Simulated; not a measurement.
Input file:

```yaml
crystal:
  periodic: [false, false, false]
  atoms:
    - {symbol: B, position_ang: [0.000000, 0.095616, 0.858168]}
    - {symbol: C, position_ang: [0.000000, -0.130262, -0.645966]}
    - {symbol: H, position_ang: [0.000000, 0.526644, -1.507183]}
basis:
  gaussian: {orbitals: def2-SVP}
magnetization: {spin_polarized: true, initial_magnetization: 0}
correlation: {method: ccsd_t, electrons: outside_noble_gas}
```

```sh
$ dft run in.yaml --threads 1 --pin off --events-out ev --progress --plain --max-ram 2393MiB
```

Output:

```
345 factors; integrals over basis functions are off by at most 9.5e-4 eV
mean field evaluation 1: about -1705.8286 eV, gradient 1.8e1 eV
mean field evaluation 2: about -1705.8298 eV, gradient 1.8e1 eV
mean field evaluation 4: about -1708.5845 eV, gradient 2.7e0 eV
mean field evaluation 8: about -1708.9779 eV, gradient 1.2e-1 eV
mean field evaluation 16: about -1709.2460 eV, gradient 1.7e0 eV
mean field evaluation 32: about -1710.3615 eV, gradient 2.5e0 eV
mean field evaluation 64: about -1708.9784 eV, gradient 4.1e-2 eV
mean field evaluation 96: about -1710.9014 eV, gradient 2.7e-6 eV
mean field evaluation 128: about -1711.2816 eV, gradient 6.0e-2 eV
mean field evaluation 160: about -1711.2799 eV, gradient 3.3e-2 eV
...
mean field evaluation 608: about -1708.0507 eV, gradient 2.3e0 eV
mean field evaluation 640: about -1707.9454 eV, gradient 1.9e0 eV
mean field evaluation 672: about -1710.3495 eV, gradient 6.3e-1 eV
mean field evaluation 704: about -1707.8123 eV, gradient 2.7e-3 eV
mean field evaluation 736: about -1710.6551 eV, gradient 1.1e0 eV
mean field evaluation 768: about -1709.9884 eV, gradient 1.9e0 eV
mean field evaluation 800: about -1710.6779 eV, gradient 2.7e-1 eV
mean field evaluation 832: about -1710.9014 eV, gradient 1.6e-6 eV
mean field -1711.28171013 eV, -62.8884428990 hartree, gradient 2.2e-6 eV, S^2 1.502112; 26 other end points of the search recorded, 0 dependent functions left out
determinant -1711.28171013 eV, -62.8884428990 hartree, with singles and doubles -1715.83880105 eV, -63.0559129014 hartree
determinant -1711.22172761 eV, -62.8862385818 hartree, with singles and doubles -1715.87818168 eV, -63.0573601129 hartree
determinant -1710.92099101 eV, -62.8751867158 hartree, with singles and doubles -1715.80543144 eV, -63.0546865909 hartree
determinant -1710.90142060 eV, -62.8744675163 hartree, with singles and doubles -1715.87463550 eV, -63.0572297931 hartree
determinant -1710.67965671 eV, -62.8663178436 hartree, with singles and doubles -1715.96192282 eV, -63.0604375429 hartree
determinant -1710.33683633 eV, -62.8537194270 hartree, with singles and doubles -1715.01757807 eV, -63.0257335132 hartree
determinant -1710.32960490 eV, -62.8534536770 hartree, with singles and doubles -1715.07090733 eV, -63.0276933275 hartree
determinant -1710.05531619 eV, -62.8433737530 hartree, with singles and doubles -1715.08713164 eV, -63.0282895601 hartree
determinant -1709.30219510 eV, -62.8156970635 hartree, with singles and doubles -1714.53992063 eV, -63.0081799262 hartree
determinant -1708.97847266 eV, -62.8038004831 hartree, with singles and doubles -1715.49434401 eV, -63.0432543385 hartree
determinant -1708.05862161 eV, -62.7699965803 hartree, with singles and doubles -1713.08956790 eV, -62.9548804464 hartree
determinant -1707.81230164 eV, -62.7609444886 hartree, with singles and doubles -1712.34418712 eV, -62.9274882082 hartree
determinant -1711.28171013 eV, -62.8884428990 hartree, with singles and doubles -1715.86378049 eV, -63.0568308788 hartree
determinant -1711.22172761 eV, -62.8862385818 hartree, with singles and doubles -1715.93059622 eV, -63.0592863117 hartree
determinant -1710.92099101 eV, -62.8751867158 hartree, with singles and doubles -1715.87076794 eV, -63.0570876628 hartree
determinant -1710.90142060 eV, -62.8744675163 hartree, with singles and doubles -1715.94989291 eV, -63.0599954520 hartree
determinant -1710.67965671 eV, -62.8663178436 hartree, with singles and doubles -1715.97280595 eV, -63.0608374906 hartree
determinant -1708.97847266 eV, -62.8038004831 hartree, with singles and doubles -1715.52397515 eV, -63.0443432629 hartree
2 core orbitals not correlated: weight in the atoms' cores, before any rotation towards them, 1.000 or more for the frozen orbitals, at most 0.000 for the correlated occupied ones
reference -1710.67965671 eV, -62.8663178437 hartree; 4, 4 occupied and 27, 27 virtual orbitals, 345 factors
second order -4.47938416 eV of doubles, -0.00000000 eV of singles
cycle   1  -5.29314174 eV  change    7.5e-6 eV  update   2.2e-5
cycle   2  -5.29314579 eV  change   -4.0e-6 eV  update   8.0e-6
perturbative correction -0.30431819 eV, -0.0111834872 hartree
WARN: in the space of 8 natural orbitals, full CI finds another state of this spin 0.126 eV below this run's state, or below the method's energy where it doesn't find this run's state
WARN: the results are in doubt because among natural orbitals full CI differs from the method by +0.396 eV
Total energy: -1716.27712069 eV, -63.0720208508 hartree
In doubt: among natural orbitals full CI differs from the method by +0.396 eV
```

Ran on 1 thread of Arm Neoverse V1, shared host: 5.5 s wall, 0.14 GiB peak host memory.
